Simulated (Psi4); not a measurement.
# HF/3-21G run of CH5NSi (SMILES C[Si]N)

What is the vertical ionisation energy of CH5NSi at HF/3-21G? 

Program for the calculation: Psi4 1.11.

2 further runs of the same task are left out: 2 set aside as unsound or not needed.

### 1 The system as given

CH5NSi: 8 atoms, total charge 0, spin state singlet. SMILES: `C[Si]N`. The coordinates come from a PBE0-D4/def2-TZVP relaxation. This is one conformer, not always the lowest.

Bond lengths: C1–Si2 1.904 Å, Si2–N3 1.709 Å, C1–H4 1.094 Å, C1–H5 1.094 Å, C1–H6 1.098 Å, N3–H7 1.008 Å, N3–H8 1.010 Å. Angles: C1–Si2–N3 98.7°, Si2–C1–H4 115.0°, Si2–C1–H5 110.7°, Si2–C1–H6 107.9°, Si2–N3–H7 121.7°, Si2–N3–H8 126.1°, H4–C1–H5 108.8°, H4–C1–H6 108.0°, H5–C1–H6 106.1°, H7–N3–H8 112.1°.

### 2 The energy at HF/3-21G

Contents of calc.py:

```python
import psi4

psi4.set_memory(1600000000)
psi4.set_num_threads(1)
psi4.core.set_output_file('run.log', False)

mol = psi4.geometry("""
C     -0.660000     0.824700    -0.552100
Si     0.963800     0.653800     0.427700
N      0.932200    -1.034400     0.690700
H     -1.026400    -0.101800    -1.004300
H     -0.562500     1.583400    -1.334100
H     -1.431400     1.195000     0.135900
H      1.651200    -1.501900     1.220100
H      0.225200    -1.675700     0.360300
symmetry c1
""")

psi4.set_options(dict(basis='3-21G', puream=True, e_convergence=1e-09, d_convergence=1e-08, scf_type='pk'))

E = psi4.energy("hf")
print('E =', round(E, 9))
```

Run with:

```console
$ python calc.py
```

run.log:

```text
=> Loading Basis Set <=

    Name: 3-21G
    Role: ORBITAL
    Keyword: BASIS

         ---------------------------------------------------------
                                   SCF
                              RHF Reference
                        1 Threads,   1525 MiB Core
         ---------------------------------------------------------

  ==> Geometry <==

    Molecular point group: c1
    Full point group: C1

    Geometry (in Angstrom), charge = 0, multiplicity = 1:

       Center              X                  Y                   Z               Mass
    ------------   -----------------  -----------------  -----------------  -----------------
         C           -1.184321157921     0.601077329884    -0.795842796433    12.000000000000
         SI           0.439478842079     0.430177329884     0.183957203567    27.976926534650
         N            0.407878842079    -1.258022670116     0.446957203567    14.003074004430
         H           -1.550721157921    -0.325422670116    -1.248042796433     1.007825032230
         H           -1.086821157921     1.359777329884    -1.577842796433     1.007825032230
         H           -1.955721157921     0.971377329884    -0.107842796433     1.007825032230
         H            1.126878842079    -1.725522670116     0.976357203567     1.007825032230
         H           -0.299121157921    -1.899322670116     0.116557203567     1.007825032230

  Running in c1 symmetry.

  Rotational constants: A =      0.66009  B =      0.25140  C =      0.18836 [cm^-1]
  Rotational constants: A =  19788.85269  B =   7536.82242  C =   5646.94384 [MHz]
  Nuclear repulsion =  100.369090567137675

  Charge       = 0
  Multiplicity = 1
  Electrons    = 32
  Nalpha       = 16
  Nbeta        = 16

  ==> Algorithm <==

  SCF Algorithm Type is PK.
  DIIS enabled.
  MOM disabled.
  Fractional occupation disabled.
  Guess Type is SAD.
  Energy threshold   = 1.00e-09
  Density threshold  = 1.00e-08
  Integral threshold = 1.00e-12

  ==> Primary Basis <==

  Basis Set: 3-21G
    Blend: 3-21G
    Number of shells: 27
    Number of basis functions: 41
    Number of Cartesian functions: 41
    Spherical Harmonics?: true
    Max angular momentum: 1

  ==> Integral Setup <==

  Using in-core PK algorithm.
   Calculation information:
      Number of atoms:                   8
      Number of AO shells:              27
      Number of primitives:             48
      Number of atomic orbitals:        41
      Number of basis functions:        41

      Integral cutoff                 1.00e-12
      Number of threads:                 1

  Performing in-core PK
  Using 742182 doubles for integral storage.
  We computed 66720 shell quartets total.
  Whereas there are 71631 unique shell quartets.

  ==> DiskJK: Disk-Based J/K Matrices <==

    J tasked:                  Yes
    K tasked:                  Yes
    wK tasked:                  No
    Memory [MiB]:             1144
    Schwarz Cutoff:          1E-12

  Minimum eigenvalue in the overlap matrix is 3.6956629010E-02.
  Reciprocal condition number of the overlap matrix is 8.6868917775E-03.
    Using symmetric orthogonalization.

  ==> Pre-Iterations <==

  SCF Guess: Superposition of Atomic Densities via on-the-fly atomic UHF (no occupation information).

   -------------------------
    Irrep   Nso     Nmo
   -------------------------
     A         41      41
   -------------------------
    Total      41      41
   -------------------------

  ==> Iterations <==

                        Total Energy        Delta E     RMS |[F,P]|

   @RHF iter SAD:  -381.23273386297325   -3.81233e+02   0.00000e+00
   @RHF iter   1:  -382.04165100327054   -8.08917e-01   9.48406e-03 ADIIS/DIIS
   @RHF iter   2:  -382.10623194380321   -6.45809e-02   4.44866e-03 ADIIS/DIIS
   @RHF iter   3:  -382.12024248410819   -1.40105e-02   7.33115e-04 ADIIS/DIIS
   @RHF iter   4:  -382.12088200903372   -6.39525e-04   2.22882e-04 ADIIS/DIIS
   @RHF iter   5:  -382.12093566918566   -5.36602e-05   4.78345e-05 DIIS
   @RHF iter   6:  -382.12093908676320   -3.41758e-06   8.26495e-06 DIIS
   @RHF iter   7:  -382.12093925491240   -1.68149e-07   1.55249e-06 DIIS
   @RHF iter   8:  -382.12093926085868   -5.94628e-09   2.55545e-07 DIIS
   @RHF iter   9:  -382.12093926105763   -1.98952e-10   5.48142e-08 DIIS
   @RHF iter  10:  -382.12093926107156   -1.39266e-11   1.51057e-08 DIIS
   @RHF iter  11:  -382.12093926107372   -2.16005e-12   3.91161e-09 DIIS
  Energy and wave function converged.

  ==> Post-Iterations <==

    Orbital Energies [Eh]
    ---------------------

    Doubly Occupied:

       1A    -68.289953     2A    -15.466569     3A    -11.137131
       4A     -6.090129     5A     -4.183386     6A     -4.183024
       7A     -4.181206     8A     -1.133274     9A     -0.934920
      10A     -0.668935    11A     -0.658358    12A     -0.548538
      13A     -0.542847    14A     -0.468611    15A     -0.415952
      16A     -0.303881

    Virtual:

      17A      0.089712    18A      0.190986    19A      0.251003
      20A      0.298392    21A      0.323035    22A      0.346045
      23A      0.352940    24A      0.388779    25A      0.508064
      26A      0.552484    27A      0.615786    28A      0.671658
      29A      0.952216    30A      0.979348    31A      1.084129
      32A      1.253649    33A      1.309416    34A      1.340216
      35A      1.359068    36A      1.375258    37A      1.422611
      38A      1.617193    39A      1.641260    40A      1.983355
      41A      2.565539

    Final Occupation by Irrep:
              A
    DOCC [    16 ]
    NA   [    16 ]
    NB   [    16 ]

  @RHF Final Energy:  -382.12093926107372

   => Energetics <=

    Nuclear Repulsion Energy =            100.3690905671376754
    One-Electron Energy =                -726.5666358317564573
    Two-Electron Energy =                 244.0766060035451233
    Total Energy =                       -382.1209392610737154

Computation Completed

Properties will be evaluated at   0.000000,   0.000000,   0.000000 [a0]

Properties computed using the SCF density matrix

 Multipole Moments:

 ------------------------------------------------------------------------------------
     Multipole            Electronic (a.u.)      Nuclear  (a.u.)        Total (a.u.)
 ------------------------------------------------------------------------------------

 L = 1.  Multiply by 2.5417464519 to convert [e a0] to [Debye]
 Dipole X            :          3.1990147           -3.5216502           -0.3226356
 Dipole Y            :          0.7103712           -1.5048370           -0.7944658
 Dipole Z            :          1.6777563           -1.7229946           -0.0452383
 Magnitude           :                                                    0.8586712

 ------------------------------------------------------------------------------------

	total time  =          2 seconds =       0.03 minutes
```

On the terminal:

```text
E = -382.120939261
```

Wall time 3.6 s (1 thread of AMD EPYC 7R43 (Zen 3), shared host); peak memory 0.18 GiB.

### 3 The doublet cation: energy and forces at UHF/3-21G

Contents of calc.inp:

```
memory 1600 MB

molecule system {
  1 2
  C
  Si 1 1.90419
  N 2 1.708855 1 98.74789
  H 1 1.094137 2 114.97527 3 -19.72941
  H 1 1.093918 4 108.76565 2 124.80471
  H 1 1.097964 5 106.06045 4 -115.95927
  H 3 1.00786 2 121.72864 1 -178.27487
  H 3 1.010089 7 112.12626 2 -179.70656
  symmetry c1
}

set {
  basis 3-21G
  reference uhf
  puream true
  e_convergence 1e-09
  d_convergence 1e-08
  scf_type pk
  maxiter 200
}

energy_value, wavefunction = gradient("scf", return_wfn=True)
```

Run with:

```console
$ psi4 calc.inp calc.out -n 1
```

calc.out:

```text
Psi4 1.11 release

gradient() will perform analytic gradient computation.

   => Loading Basis Set <=

    Name: 3-21G
    Role: ORBITAL
    Keyword: BASIS

         ---------------------------------------------------------
                                   SCF
                              UHF Reference
                        1 Threads,   1525 MiB Core
         ---------------------------------------------------------

  ==> Geometry <==

    Molecular point group: c1
    Full point group: C1

    Geometry (in Angstrom), charge = 1, multiplicity = 2:

       Center              X                  Y                   Z               Mass
    ------------   -----------------  -----------------  -----------------  -----------------
         C            0.001518179871     0.475849052122    -1.473377285668    12.000000000000
         SI           0.001518179871     0.475849052122     0.430812714332    27.976926534650
         N            0.001518179871    -1.213127028989     0.690707324628    14.003074004430
         H            0.336336736228    -0.457752640728    -1.935351514599     1.007825032230
         H            0.610109619787     1.298193564649    -1.860704734608     1.007825032230
         H           -1.024756409529     0.672551719546    -1.810413593912     1.007825032230
         H           -0.024288538615    -1.606676675407     1.618195582605     1.007825032230
         H            0.021283534795    -1.925987011626    -0.024638580387     1.007825032230

  Running in c1 symmetry.

  Rotational constants: A =      0.66009  B =      0.25140  C =      0.18836 [cm^-1]
  Rotational constants: A =  19788.86026  B =   7536.82494  C =   5646.94600 [MHz]
  Nuclear repulsion =  100.369103443968029

  Charge       = 1
  Multiplicity = 2
  Electrons    = 31
  Nalpha       = 16
  Nbeta        = 15

  ==> Algorithm <==

  SCF Algorithm Type is PK.
  DIIS enabled.
  MOM disabled.
  Fractional occupation disabled.
  Guess Type is SAD.
  Energy threshold   = 1.00e-09
  Density threshold  = 1.00e-08
  Integral threshold = 1.00e-12

  ==> Primary Basis <==

  Basis Set: 3-21G
    Blend: 3-21G
    Number of shells: 27
    Number of basis functions: 41
    Number of Cartesian functions: 41
    Spherical Harmonics?: true
    Max angular momentum: 1

  ==> Integral Setup <==

  Using in-core PK algorithm.
   Calculation information:
      Number of atoms:                   8
      Number of AO shells:              27
      Number of primitives:             48
      Number of atomic orbitals:        41
      Number of basis functions:        41

      Integral cutoff                 1.00e-12
      Number of threads:                 1

  Performing in-core PK
  Using 742182 doubles for integral storage.
  We computed 66749 shell quartets total.
  Whereas there are 71631 unique shell quartets.

  ==> DiskJK: Disk-Based J/K Matrices <==

    J tasked:                  Yes
    K tasked:                  Yes
    wK tasked:                  No
    Memory [MiB]:             1144
    Schwarz Cutoff:          1E-12

  Minimum eigenvalue in the overlap matrix is 3.6956643118E-02.
  Reciprocal condition number of the overlap matrix is 8.6868950260E-03.
    Using symmetric orthogonalization.

  ==> Pre-Iterations <==

  SCF Guess: Superposition of Atomic Densities via on-the-fly atomic UHF (no occupation information).

   -------------------------
    Irrep   Nso     Nmo
   -------------------------
     A         41      41
   -------------------------
    Total      41      41
   -------------------------

  ==> Iterations <==

                        Total Energy        Delta E     RMS |[F,P]|

   @UHF iter SAD:  -381.23273412509411   -3.81233e+02   0.00000e+00
   @UHF iter   1:  -381.76580979993219   -5.33076e-01   8.95795e-03 DIIS/ADIIS
   @UHF iter   2:  -381.83096877281639   -6.51590e-02   4.76410e-03 DIIS/ADIIS
   @UHF iter   3:  -381.84814583862038   -1.71771e-02   9.59293e-04 DIIS/ADIIS
   @UHF iter   4:  -381.84963164268049   -1.48580e-03   3.34695e-04 DIIS/ADIIS
   @UHF iter   5:  -381.84989116771874   -2.59525e-04   1.80985e-04 DIIS/ADIIS
   @UHF iter   6:  -381.85009266896174   -2.01501e-04   1.03992e-04 DIIS/ADIIS
   @UHF iter   7:  -381.85020308551009   -1.10417e-04   4.36857e-05 DIIS
   @UHF iter   8:  -381.85022045185832   -1.73663e-05   2.35761e-05 DIIS
   @UHF iter   9:  -381.85022558526850   -5.13341e-06   1.48989e-05 DIIS
   @UHF iter  10:  -381.85022844456319   -2.85929e-06   7.93479e-06 DIIS
   @UHF iter  11:  -381.85022929021471   -8.45652e-07   2.65141e-06 DIIS
   @UHF iter  12:  -381.85022935120708   -6.09924e-08   8.44593e-07 DIIS
   @UHF iter  13:  -381.85022935470778   -3.50070e-09   3.13120e-07 DIIS
   @UHF iter  14:  -381.85022935511336   -4.05578e-10   1.01346e-07 DIIS
   @UHF iter  15:  -381.85022935515360   -4.02451e-11   3.14863e-08 DIIS
   @UHF iter  16:  -381.85022935515764   -4.03588e-12   1.06608e-08 DIIS
   @UHF iter  17:  -381.85022935515843   -7.95808e-13   3.47174e-09 DIIS
  Energy and wave function converged.

  ==> Post-Iterations <==

   @Spin Contamination Metric:   2.267073818E-02
   @S^2 Expected:                7.500000000E-01
   @S^2 Observed:                7.726707382E-01
   @S   Expected:                5.000000000E-01
   @S   Observed:                5.000000000E-01

    Orbital Energies [Eh]
    ---------------------

    Alpha Occupied:

       1A    -68.610916     2A    -15.704682     3A    -11.380731
       4A     -6.409929     5A     -4.508798     6A     -4.501588
       7A     -4.499753     8A     -1.359336     9A     -1.169874
      10A     -0.927268    11A     -0.883592    12A     -0.780463
      13A     -0.764073    14A     -0.716543    15A     -0.634750
      16A     -0.623312

    Alpha Virtual:

      17A     -0.166556    18A     -0.061282    19A      0.037633
      20A      0.099252    21A      0.121445    22A      0.134346
      23A      0.150780    24A      0.190234    25A      0.246276
      26A      0.292844    27A      0.356951    28A      0.397930
      29A      0.729617    30A      0.762115    31A      0.860394
      32A      1.050423    33A      1.096518    34A      1.128122
      35A      1.146861    36A      1.164491    37A      1.209048
      38A      1.385278    39A      1.417680    40A      1.754222
      41A      2.340027

    Beta Occupied:

       1A    -68.603979     2A    -15.707603     3A    -11.374652
       4A     -6.398363     5A     -4.495765     6A     -4.494714
       7A     -4.486267     8A     -1.364308     9A     -1.146617
      10A     -0.890067    11A     -0.879446    12A     -0.761946
      13A     -0.757059    14A     -0.680428    15A     -0.651947

    Beta Virtual:

      16A     -0.238427    17A     -0.134229    18A     -0.016673
      19A      0.053813    20A      0.105326    21A      0.131359
      22A      0.150696    23A      0.154880    24A      0.197782
      25A      0.283810    26A      0.314273    27A      0.384502
      28A      0.420426    29A      0.738503    30A      0.767665
      31A      0.886309    32A      1.053856    33A      1.101107
      34A      1.128639    35A      1.153080    36A      1.169555
      37A      1.194487    38A      1.389453    39A      1.417561
      40A      1.764910    41A      2.337438

    Final Occupation by Irrep:
              A
    DOCC [    15 ]
    SOCC [     1 ]
    NA   [    16 ]
    NB   [    15 ]

  @UHF Final Energy:  -381.85022935515843

   => Energetics <=

    Nuclear Repulsion Energy =            100.3691034439680294
    One-Electron Energy =                -718.2698987760397813
    Two-Electron Energy =                 236.0505659769133331
    Total Energy =                       -381.8502293551584330

  UHF NO Occupations:
  HONO-2 :   14  A 1.9968679
  HONO-1 :   15  A 1.9921643
  HONO-0 :   16  A 1.0000000
  LUNO+0 :   17  A 0.0078357
  LUNO+1 :   18  A 0.0031321
  LUNO+2 :   19  A 0.0001600
  LUNO+3 :   20  A 0.0000878

Computation Completed

Properties will be evaluated at   0.000000,   0.000000,   0.000000 [a0]

Properties computed using the SCF density matrix

 Multipole Moments:

 ------------------------------------------------------------------------------------
     Multipole            Electronic (a.u.)      Nuclear  (a.u.)        Total (a.u.)
 ------------------------------------------------------------------------------------

 L = 1.  Multiply by 2.5417464519 to convert [e a0] to [Debye]
 Dipole X            :          0.0429124           -0.0762017           -0.0332893
 Dipole Y            :          2.0505927           -1.8794823            0.1711104
 Dipole Z            :          4.1934674           -3.7545972            0.4388702
 Magnitude           :                                                    0.4722224

 ------------------------------------------------------------------------------------

	total time  =          1 seconds =       0.02 minutes

         ------------------------------------------------------------
                                   SCF GRAD
         ------------------------------------------------------------

  ==> Geometry <==

    Molecular point group: c1
    Full point group: C1

    Geometry (in Angstrom), charge = 1, multiplicity = 2:

       Center              X                  Y                   Z               Mass
    ------------   -----------------  -----------------  -----------------  -----------------
         C            0.001518179871     0.475849052122    -1.473377285668    12.000000000000
         SI           0.001518179871     0.475849052122     0.430812714332    27.976926534650
         N            0.001518179871    -1.213127028989     0.690707324628    14.003074004430
         H            0.336336736228    -0.457752640728    -1.935351514599     1.007825032230
         H            0.610109619787     1.298193564649    -1.860704734608     1.007825032230
         H           -1.024756409529     0.672551719546    -1.810413593912     1.007825032230
         H           -0.024288538615    -1.606676675407     1.618195582605     1.007825032230
         H            0.021283534795    -1.925987011626    -0.024638580387     1.007825032230

  Nuclear repulsion =  100.369103443968029

  ==> Basis Set <==

  Basis Set: 3-21G
    Blend: 3-21G
    Number of shells: 27
    Number of basis functions: 41
    Number of Cartesian functions: 41
    Spherical Harmonics?: true
    Max angular momentum: 1

  ==> DirectJKGrad: Integral-Direct SCF Gradients <==

    Gradient:                    1
    J tasked:                  Yes
    K tasked:                  Yes
    wK tasked:                  No
    Integrals threads:           1
    Schwarz Cutoff:          1E-12

  -Total Gradient:
     Atom            X                  Y                   Z
    ------   -----------------  -----------------  -----------------
       1        0.004674401739    -0.035518992624     0.025856735331
       2       -0.002949034127     0.050907446490     0.021238958360
       3        0.001050360584    -0.018824997336    -0.031971611799
       4       -0.000708063251    -0.003025401877    -0.015517997655
       5        0.003685959992     0.005940956781     0.000110865277
       6       -0.005581096701     0.001110921200    -0.002145775744
       7       -0.000083198875     0.005326478600     0.001547719271
       8       -0.000089329361    -0.005916411230     0.000881106962

	total time  =          1 seconds =       0.02 minutes

    Psi4 run time: 0:00:01.68
```

Run time: 3.9 s. Hardware: 1 thread of AMD EPYC 7R43 (Zen 3), shared host; peak memory 0.18 GiB.

### 4 Summary of results

Level: HF/3-21G.

| quantity | value |
| --- | --- |
| singlet CH5NSi: total energy | -382.12094 Eh |
| singlet CH5NSi: dipole moment | 2.18 D |
| singlet CH5NSi: HOMO energy | -8.27 eV |
| singlet CH5NSi: LUMO energy | 2.44 eV |
| singlet CH5NSi: HOMO–LUMO gap | 10.71 eV |
| doublet cation: total energy | -381.85023 Eh |
| doublet cation: HOMO energy (highest over α and β) | -16.96 eV |
| doublet cation: LUMO energy (lowest over α and β) | -6.49 eV |
| doublet cation: ⟨S²⟩ | 0.773 |
| doublet cation: largest force on an atom | 2.841 eV/Å |
| vertical ionisation energy (to the doublet cation) | 7.366 eV |

Removing an electron at fixed nuclei costs 7.37 eV (170 kcal/mol). The negative HOMO energy of the first species, 8.27 eV, lies 0.90 eV above that difference.
